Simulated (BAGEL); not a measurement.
# BH3 (borane) at NEVPT2(6,7)/6-31G(d) (density fitting with qzvpp-jkfit, spherical functions), part 2 of 2

BAGEL 1.2.2.

## Step 3: The distorted shape, same level

Input file calc.json:

```json
{ "bagel": [

{
  "title": "molecule",
  "basis": "6-31gs.json",
  "df_basis": "qzvpp-jkfit",
  "angstrom": "true",
  "geometry": [
    { "atom": "B", "xyz": [    0.158940,    0.563211,   -0.029148 ] },
    { "atom": "H", "xyz": [    1.127240,    0.960011,    0.544752 ] },
    { "atom": "H", "xyz": [   -0.276200,   -1.171800,    0.043000 ] },
    { "atom": "H", "xyz": [   -0.519360,    1.323211,   -0.650948 ] }
  ]
},
{
  "title": "hf"
},
{
  "title": "casscf",
  "nstate": 1,
  "nact": 7,
  "nclosed": 1,
  "nspin": 0,
  "maxiter": 200,
  "natocc": "true"
},
{
  "title": "nevpt2",
  "nstate": 1,
  "nact": 7,
  "nclosed": 1,
  "nspin": 0,
  "maxiter": 200,
  "natocc": "true",
  "ncore": 1
},
{
  "title": "print",
  "file": "orbitals.molden",
  "orbitals": "true"
}

]}
```

The basis set 6-31G* is read from a file made from the Basis Set Exchange's data (not shown).

The run is started by

```console
$ BAGEL_NUM_THREADS=1 BAGEL calc.json > calc.out
```

Output:

```text
* using 1 threads per process

  ===============================================================
  ===============================================================

  *** Geometry ***

  { "atom" : "B", "xyz" : [      0.300353,      1.064315,     -0.055082 ] },
  { "atom" : "H", "xyz" : [      2.130175,      1.814158,      1.029432 ] },
  { "atom" : "H", "xyz" : [     -0.521942,     -2.214381,      0.081258 ] },
  { "atom" : "H", "xyz" : [     -0.981448,      2.500506,     -1.230113 ] },

  Number of auxiliary basis functions:      129

  Since a DF basis is specified, we compute 2- and 3-index integrals:
    o Being stored without compression. Storage requirement is 0.000 GB

  Number of basis functions:       20
  Number of electrons      :        8

    * METHOD: MOLECULE                             0.02

  *** RHF ***

  === Nuclear Repulsion ===
     6.5748026544

      * DIIS with orbital gradients will be used.

  === RHF iteration (6-31gs.json) ===
      0        -26.29454807          0.01927655           0.00
      1        -26.31185223          0.00542689           0.00
      2        -26.31352340          0.00050653           0.00
      3        -26.31354099          0.00011008           0.00
      4        -26.31354180          0.00001189           0.00
      5        -26.31354182          0.00000188           0.00
      6        -26.31354182          0.00000015           0.00
      7        -26.31354182          0.00000002           0.00
      8        -26.31354182          0.00000000           0.00
    * SCF iteration converged.

    * Permanent dipole moment:
           (   -0.105105,    -0.418976,     0.017483) a.u.

    * METHOD: HF                                   0.04

  ---------------------------
      CASSCF calculation
  ---------------------------

    * nstate   :      1
    * nclosed  :      1
    * nact     :      7
    * nvirt    :     12
  === CASSCF iteration (6-31gs.json) ===

    * Using the second-order algorithm

      0  0       -26.34412500     7.14e-03      0.01

      1  0       -26.37119289     3.60e-03      0.02

      2  0       -26.37835301     1.08e-03      0.02

      3  0       -26.37912376     4.94e-04      0.02

      4  0       -26.37921955     1.85e-04      0.02

      5  0       -26.37923775     8.87e-05      0.02

      6  0       -26.37924321     5.39e-05      0.02

      7  0       -26.37924515     3.39e-05      0.03

      8  0       -26.37924585     2.10e-05      0.03

      9  0       -26.37924610     1.27e-05      0.03

     10  0       -26.37924619     7.60e-06      0.03

     11  0       -26.37924622     4.51e-06      0.03

     12  0       -26.37924623     2.67e-06      0.03

     13  0       -26.37924624     1.58e-06      0.03

     14  0       -26.37924624     9.45e-07      0.03

     15  0       -26.37924624     5.86e-07      0.03

     16  0       -26.37924624     4.03e-07      0.03

     17  0       -26.37924624     3.36e-07      0.03

     18  0       -26.37924624     3.35e-07      0.03

     19  0       -26.37924624     3.65e-07      0.03

     20  0       -26.37924624     4.11e-07      0.03

     21  0       -26.37924624     4.66e-07      0.03

     22  0       -26.37924624     5.30e-07      0.02

     23  0       -26.37924624     6.02e-07      0.02

     24  0       -26.37924624     6.85e-07      0.02

     25  0       -26.37924624     7.79e-07      0.02

     26  0       -26.37924624     8.86e-07      0.02

     27  0       -26.37924625     1.01e-06      0.02

     28  0       -26.37924625     1.15e-06      0.03

     29  0       -26.37924625     1.30e-06      0.02

     30  0       -26.37924625     1.48e-06      0.02

     31  0       -26.37924626     1.69e-06      0.03

     32  0       -26.37924626     1.92e-06      0.03

     33  0       -26.37924627     2.18e-06      0.03

     34  0       -26.37924628     2.48e-06      0.03

     35  0       -26.37924629     2.82e-06      0.03

     36  0       -26.37924630     3.21e-06      0.03

     37  0       -26.37924632     3.65e-06      0.03

     38  0       -26.37924634     4.15e-06      0.03

     39  0       -26.37924637     4.72e-06      0.03

     40  0       -26.37924641     5.37e-06      0.03

     41  0       -26.37924647     6.10e-06      0.03

     42  0       -26.37924653     6.93e-06      0.03

     43  0       -26.37924662     7.88e-06      0.03

     44  0       -26.37924673     8.94e-06      0.03

     45  0       -26.37924687     1.01e-05      0.03

     46  0       -26.37924705     1.15e-05      0.03

     47  0       -26.37924729     1.30e-05      0.03

     48  0       -26.37924759     1.48e-05      0.03

     49  0       -26.37924797     1.67e-05      0.03

     50  0       -26.37924846     1.88e-05      0.03

     51  0       -26.37924908     2.11e-05      0.03

     52  0       -26.37924987     2.37e-05      0.03

     53  0       -26.37925085     2.65e-05      0.03

     54  0       -26.37925206     2.94e-05      0.03

     55  0       -26.37925355     3.25e-05      0.03

     56  0       -26.37925535     3.56e-05      0.02

     57  0       -26.37925748     3.86e-05      0.02

     58  0       -26.37925995     4.14e-05      0.02

     59  0       -26.37926274     4.37e-05      0.02

     60  0       -26.37926581     4.55e-05      0.02

     61  0       -26.37926905     4.65e-05      0.02

     62  0       -26.37927234     4.65e-05      0.02

     63  0       -26.37927555     4.55e-05      0.02

     64  0       -26.37927854     4.35e-05      0.02

     65  0       -26.37928119     4.06e-05      0.02

     66  0       -26.37928343     3.71e-05      0.02

     67  0       -26.37928524     3.31e-05      0.02

     68  0       -26.37928665     2.89e-05      0.02

     69  0       -26.37928770     2.48e-05      0.02

     70  0       -26.37928845     2.10e-05      0.02

     71  0       -26.37928898     1.74e-05      0.02

     72  0       -26.37928934     1.44e-05      0.02

     73  0       -26.37928958     1.17e-05      0.02

     74  0       -26.37928974     9.46e-06      0.02

     75  0       -26.37928985     7.59e-06      0.02

     76  0       -26.37928991     6.07e-06      0.02

     77  0       -26.37928995     4.83e-06      0.02

     78  0       -26.37928998     3.83e-06      0.02

     79  0       -26.37929000     3.03e-06      0.02

     80  0       -26.37929001     2.40e-06      0.02

     81  0       -26.37929001     1.90e-06      0.02

     82  0       -26.37929002     1.51e-06      0.02

     83  0       -26.37929002     1.21e-06      0.02

     84  0       -26.37929002     9.81e-07      0.02

     85  0       -26.37929002     8.18e-07      0.02

     86  0       -26.37929002     7.08e-07      0.02

     87  0       -26.37929002     6.44e-07      0.02

     88  0       -26.37929002     6.18e-07      0.02

     89  0       -26.37929002     6.19e-07      0.02

     90  0       -26.37929002     6.41e-07      0.02

     91  0       -26.37929002     6.78e-07      0.03

     92  0       -26.37929002     7.26e-07      0.02

     93  0       -26.37929002     7.82e-07      0.02

     94  0       -26.37929002     8.46e-07      0.02

     95  0       -26.37929003     9.17e-07      0.02

     96  0       -26.37929003     9.94e-07      0.02

     97  0       -26.37929003     1.08e-06      0.02

     98  0       -26.37929003     1.17e-06      0.02

     99  0       -26.37929003     1.27e-06      0.02

    100  0       -26.37929003     1.38e-06      0.02

    101  0       -26.37929003     1.50e-06      0.02

    102  0       -26.37929003     1.63e-06      0.02

    103  0       -26.37929003     1.77e-06      0.02

    104  0       -26.37929004     1.92e-06      0.02

    105  0       -26.37929004     2.08e-06      0.02

    106  0       -26.37929004     2.26e-06      0.02

    107  0       -26.37929005     2.46e-06      0.02

    108  0       -26.37929005     2.67e-06      0.02

    109  0       -26.37929006     2.90e-06      0.02

    110  0       -26.37929006     3.16e-06      0.02

    111  0       -26.37929007     3.43e-06      0.02

    112  0       -26.37929008     3.73e-06      0.02

    113  0       -26.37929009     4.06e-06      0.02

    114  0       -26.37929010     4.42e-06      0.02

    115  0       -26.37929012     4.81e-06      0.02

    116  0       -26.37929013     5.24e-06      0.02

    117  0       -26.37929015     5.72e-06      0.02

    118  0       -26.37929018     6.24e-06      0.02

    119  0       -26.37929021     6.82e-06      0.02

    120  0       -26.37929024     7.45e-06      0.02

    121  0       -26.37929028     8.16e-06      0.02

    122  0       -26.37929033     8.95e-06      0.02

    123  0       -26.37929040     9.84e-06      0.02

    124  0       -26.37929047     1.08e-05      0.02

    125  0       -26.37929056     1.20e-05      0.02

    126  0       -26.37929067     1.33e-05      0.02

    127  0       -26.37929081     1.48e-05      0.02

    128  0       -26.37929098     1.65e-05      0.02

    129  0       -26.37929120     1.86e-05      0.02

    130  0       -26.37929148     2.10e-05      0.02

    131  0       -26.37929184     2.40e-05      0.02

    132  0       -26.37929233     2.77e-05      0.02

    133  0       -26.37929299     3.24e-05      0.02

    134  0       -26.37929394     3.85e-05      0.02

    135  0       -26.37929532     4.66e-05      0.02

    136  0       -26.37929748     5.81e-05      0.02

    137  0       -26.37930110     7.49e-05      0.02

    138  0       -26.37930776     1.01e-04      0.02

    139  0       -26.37932191     1.46e-04      0.02

    140  0       -26.37935914     2.31e-04      0.02

    141  0       -26.37949621     4.08e-04      0.02

    142  0       -26.38022106     6.73e-04      0.02

    143  0       -26.38171766     6.14e-04      0.02

    144  0       -26.38198528     2.03e-04      0.02

    145  0       -26.38199014     2.50e-05      0.02

    146  0       -26.38199033     5.61e-06      0.02

    147  0       -26.38199036     2.75e-06      0.02

    148  0       -26.38199037     1.41e-06      0.02

    149  0       -26.38199037     6.79e-07      0.02

    150  0       -26.38199037     3.20e-07      0.02

    151  0       -26.38199037     1.53e-07      0.02

    152  0       -26.38199037     7.46e-08      0.02

    153  0       -26.38199037     3.75e-08      0.02

    154  0       -26.38199037     1.94e-08      0.02

    155  0       -26.38199037     1.02e-08      0.02

    156  0       -26.38199037     5.38e-09      0.01

    * Second-order optimization converged. *

     guess   0:   closed 111....              open .......

  === FCI iteration ===

      0  0       -26.31234458     8.78e-03      0.00
      1  0       -26.37736968     2.78e-03      0.00
      2  0       -26.38171593     7.19e-04      0.00
      3  0       -26.38197619     1.61e-04      0.00
      4  0       -26.38198983     3.09e-05      0.00
      5  0       -26.38199034     6.49e-06      0.00
      6  0       -26.38199037     1.42e-06      0.00
      7  0       -26.38199037     2.99e-07      0.00
      8  0       -26.38199037     6.19e-08      0.00
      9  0       -26.38199037     1.36e-08      0.00
     10  0       -26.38199037     2.93e-09      0.00
     11  0       -26.38199037     6.88e-10      0.00
     12  0       -26.38199037     1.50e-10      0.00
     13  0 *     -26.38199037     3.46e-11      0.00

     * ci vector, state   0, <S^2> = -0.0000
       222....    -0.9697986963
       22.2...     0.1920928794
       2.2..2.     0.0664588183
       .22.2..     0.0616864964

    * METHOD: CASSCF                               3.27

    * freezing 1 orbital

  === DF-NEVPT2 calculation ===

    * 3-index integral transformation done
    * assembly done

      NEVPT2 correlation energy:   -0.0249956771      0.01

          (+0)      0.0000000000
          (+0)'     0.0000000000
          (+1)      0.0000000000
          (+1)'     0.0000000000
          (+2)      0.0000000000
          (-1)      0.0000000000
          (-1)'    -0.0102063315
          (-2)     -0.0147893456

      NEVPT2 total energy:        -26.4069860449

    * METHOD: NEVPT2                               2.68

    * METHOD: PRINT                                0.00

  ===============================================================
```

Wall time 6.3 s (1 thread of Intel Xeon Platinum 8259CL at 2.50GHz (Skylake/Cascade Lake), shared host); peak memory 0.21 GiB.

## Step 4: Summary of results

The summary covers parts 1 to 2.

Level: NEVPT2(6,7)/6-31G* (density fitting with qzvpp-jkfit, spherical functions), 1 core orbital frozen.

| quantity | value |
| --- | --- |
| first shape: total energy | -26.47059 Eh |
| distorted shape: total energy | -26.40699 Eh |
| energy change with the B1–H3 bond stretched from 1.193 to 1.790 Å | 1.731 eV |

With the B1–H3 bond stretched from 1.193 to 1.790 Å the energy rises by 1.73 eV (40 kcal/mol). The first shape isn't relaxed at this level, so the change isn't measured from a minimum. 
